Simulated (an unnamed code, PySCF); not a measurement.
Dimer: H2O (SMILES O) (first 3 atoms) with ClF (SMILES FCl); geometry from B3LYP-D3(BJ)/def2-TZVP.
(charge 0, multiplicity 1):
```xyz
5

O     -0.329     0.464     0.027
H     -0.715    -0.333    -0.355
H      0.547     0.550    -0.368
F      0.388    -0.502     3.966
Cl     0.085    -0.093     2.376
```

Interaction energies are E(AB) − E(A) − E(B) at the monomers' geometry in the complex; basis-set methods are counterpoise corrected.

Correlated levels freeze the cores. CBS(a, b) extrapolates the correlation energy as X⁻³ and adds the Hartree–Fock energy of set b.

Codes used: unnamed code (Gaussian basis) for Hartree–Fock, density functionals and correlated methods; PySCF for the dispersion terms. Values without a source in brackets are computed.

PBE/def2-TZVPPD gives -7.86 kcal/mol for the interaction energy.

Q: Where do these levels fall relative to PBE: PBE-D3(BJ)/def2-TZVPPD, r2SCAN/def2-TZVPPD, B3LYP/def2-TZVPPD, wB97M-V/def2-TZVPPD, B2PLYP/def2-TZVPPD, MP2/CBS(aug-cc-pV(T+d)Z, aug-cc-pV(Q+d)Z), MP2/CBS(aug-cc-pV(T+d)Z, aug-cc-pV(Q+d)Z) + ΔCCSD(T)/aug-cc-pV(T+d)Z.

A: PBE-D3(BJ)/def2-TZVPPD -0.62; r2SCAN/def2-TZVPPD -0.51; B3LYP/def2-TZVPPD 2.12; wB97M-V/def2-TZVPPD 1.88; B2PLYP/def2-TZVPPD 2.34; MP2/CBS(aug-cc-pV(T+d)Z, aug-cc-pV(Q+d)Z) 1.80; MP2/CBS(aug-cc-pV(T+d)Z, aug-cc-pV(Q+d)Z) + ΔCCSD(T)/aug-cc-pV(T+d)Z 2.49 kcal/mol. 5 of 7 lie above PBE; the widest gap is to MP2/CBS(aug-cc-pV(T+d)Z, aug-cc-pV(Q+d)Z) + ΔCCSD(T)/aug-cc-pV(T+d)Z.

The unnamed code is an electronic-structure program.
